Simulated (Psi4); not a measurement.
# wB97X-V/6-311+G(d,p) run of HNO3 (peroxynitrous acid)

What is the vertical ionisation energy of HNO3 (peroxynitrous acid) at wB97X-V/6-311+G**? 

The calculation is run with Psi4 1.11.

2 further runs of the same task are left out: 2 set aside as unsound or not needed.

**1. Starting point**

HNO3: 5 atoms, total charge 0, spin state singlet. As SMILES, `O=NOO`. Geometry: relaxed at PBE0-D4/def2-TZVP. This is one conformer, not always the lowest.

Bond lengths: O1–N2 1.180 Å, N2–O3 1.353 Å, O3–O4 1.401 Å, O4–H5 0.984 Å. Angles: O1–N2–O3 114.6°, N2–O3–O4 114.1°, O3–O4–H5 101.0°.

**2. The energy at wB97X-V/6-311+G(d,p)**

job.in

```
memory 1.6 GB

molecule m {
  0 1
  O      0.136350    -0.835310     0.979060
  N     -0.871770    -0.628300     0.400790
  O     -0.775090     0.288530    -0.589000
  O      0.508600     0.826880    -0.747550
  H      1.001920     0.348200    -0.043280
  symmetry c1
}

set puream true
set e_convergence 1e-09
set d_convergence 1e-08
set scf_type pk
set dft_radial_points 99
set dft_spherical_points 590

energy('wb97x-v/6-311+G**')
```

The run is started by

```
$ psi4 -i job.in -o job.out -n 1
```

job.out, shortened:

```text
[...]
  Running in c1 symmetry.
[...]
  Nuclear repulsion =  124.505206358298807
[...]
  Multiplicity = 1
[...]
  Nalpha       = 16
  Nbeta        = 16
[...]
    Number of basis functions: 94
[...]
   @RKS iter   1:  -280.71185150391830   -4.53616e-01   6.07978e-03 DIIS/ADIIS
[...]
   @RKS iter  13:  -280.82792914596217   -8.29914e-12   5.34329e-09 DIIS
[...]
    Orbital Energies [Eh]
    ---------------------
    Doubly Occupied:
       1A    -19.376678     2A    -19.324903     3A    -19.316923
       4A    -14.626754     5A     -1.436417     6A     -1.309931
       7A     -1.123693     8A     -0.843769     9A     -0.748705
      10A     -0.682941    11A     -0.677597    12A     -0.562415
      13A     -0.558902    14A     -0.558611    15A     -0.438766
      16A     -0.429476
[...]
  @RKS Final Energy:  -280.82792914596217
   => Energetics <=
    Nuclear Repulsion Energy =            124.5052063582988069
    One-Electron Energy =                -630.8826556257135962
    Two-Electron Energy =                 248.8505902325609327
    DFT Exchange-Correlation Energy =     -23.4312699598965430
    Empirical Dispersion Energy =           0.0000000000000000
    VV10 Nonlocal Energy =                  0.1301998487882474
    Total Energy =                       -280.8279291459621732
[...]
 Multipole Moments:
 ------------------------------------------------------------------------------------
     Multipole            Electronic (a.u.)      Nuclear  (a.u.)        Total (a.u.)
 ------------------------------------------------------------------------------------
 L = 1.  Multiply by 2.5417464519 to convert [e a0] to [Debye]
 Dipole X            :         -0.8384257            1.1412181            0.3027924
 Dipole Y            :         -0.5008563            0.3893579           -0.1114984
 Dipole Z            :          0.2700509           -0.0412057            0.2288452
 Magnitude           :                                                    0.3955822
[...]
```

Wall time 53 s (1 thread of Intel Xeon Platinum 8488C (Sapphire Rapids), shared host); peak memory 0.78 GiB.

**3. The doublet cation at the same level**

hno3.xyz

```xyz
5
HNO3
O      0.136350    -0.835310     0.979060
N     -0.871770    -0.628300     0.400790
O     -0.775090     0.288530    -0.589000
O      0.508600     0.826880    -0.747550
H      1.001920     0.348200    -0.043280
```

run.py

```python
import psi4

psi4.set_memory(1600000000)
psi4.set_num_threads(1)
psi4.core.set_output_file('psi4.out', False)

with open('hno3.xyz') as f:
    atoms = ''.join(f.readlines()[2:])
m = psi4.geometry('1 2\n' + atoms + 'symmetry c1\nno_reorient\nno_com')

psi4.set_options({
    'basis': '6-311+G**',
    'reference': 'uks',
    'puream': True,
    'e_convergence': 1e-09,
    'd_convergence': 1e-08,
    'scf_type': 'pk',
    'dft_radial_points': 99,
    'dft_spherical_points': 590,
    'maxiter': 100,
})

e = psi4.energy("wb97x-v", molecule=m)
print(f'total energy {e:.8f} hartree = {e * 27.211386:.5f} eV')
```

The run is started by

```
$ python run.py
```

psi4.out, shortened:

```text
[...]
  Running in c1 symmetry.
[...]
  Nuclear repulsion =  124.505206358298807
[...]
  Multiplicity = 2
[...]
  Nalpha       = 16
  Nbeta        = 15
[...]
    Number of basis functions: 94
[...]
   @UKS iter   1:  -280.20130377884874    5.69319e-02   6.78274e-03 ADIIS/DIIS
[...]
   @UKS iter  21:  -280.37560407978418   -1.59162e-12   6.04985e-09 DIIS
[...]
   @S^2 Observed:                7.620228356E-01
[...]
    Orbital Energies [Eh]
    ---------------------
    Alpha Occupied:
       1A    -19.731391     2A    -19.724381     3A    -19.613762
       4A    -14.993040     5A     -1.791586     6A     -1.644506
       7A     -1.439126     8A     -1.170911     9A     -1.099615
      10A     -1.025671    11A     -1.019381    12A     -0.884448
      13A     -0.873610    14A     -0.858100    15A     -0.816015
      16A     -0.721299
    Alpha Virtual:
      17A     -0.353889    18A     -0.210496    19A     -0.117250
      20A     -0.085322    21A     -0.057837    22A     -0.043735
      23A     -0.034943    24A     -0.005885    25A      0.042288
[...]
  @UKS Final Energy:  -280.37560407978418
   => Energetics <=
    Nuclear Repulsion Energy =            124.5052063582988069
    One-Electron Energy =                -620.3765592148655514
    Two-Electron Energy =                 238.5655796613623920
    DFT Exchange-Correlation Energy =     -23.1972736912484407
    Empirical Dispersion Energy =           0.0000000000000000
    VV10 Nonlocal Energy =                  0.1274428066686182
    Total Energy =                       -280.3756040797841820
[...]
 Multipole Moments:
 ------------------------------------------------------------------------------------
     Multipole            Electronic (a.u.)      Nuclear  (a.u.)        Total (a.u.)
 ------------------------------------------------------------------------------------
 L = 1.  Multiply by 2.5417464519 to convert [e a0] to [Debye]
 Dipole X            :         11.4025062          -11.6059231           -0.2034169
 Dipole Y            :          2.7862107           -3.4187035           -0.6324928
 Dipole Z            :          0.8203820           -0.1845696            0.6358124
 Magnitude           :                                                    0.9196103
[...]
```

On the terminal:

```text
total energy -280.37560408 hartree = -7629.40879 eV
```

Run time: 95 s. Hardware: 1 thread of Intel Xeon Platinum 8488C (Sapphire Rapids), shared host; peak memory 0.78 GiB.

**4. Outcome**

Level: wB97X-V/6-311+G**.

| quantity | value |
| --- | --- |
| singlet HNO3: total energy | -280.82793 Eh |
| singlet HNO3: dipole moment | 1.01 D |
| singlet HNO3: HOMO energy | -11.69 eV |
| singlet HNO3: LUMO energy | -0.34 eV |
| singlet HNO3: HOMO–LUMO gap | 11.34 eV |
| doublet cation: total energy | -280.37560 Eh |
| doublet cation: HOMO energy (highest over α and β) | -19.63 eV |
| doublet cation: LUMO energy (lowest over α and β) | -12.68 eV |
| doublet cation: ⟨S²⟩ | 0.762 |
| vertical ionisation energy (to the doublet cation) | 12.308 eV |

In words: The vertical ionisation energy comes to 12.31 eV (1188 kJ/mol). −ε(HOMO) before ionisation, 11.69 eV, is 0.62 eV below this ionisation energy.
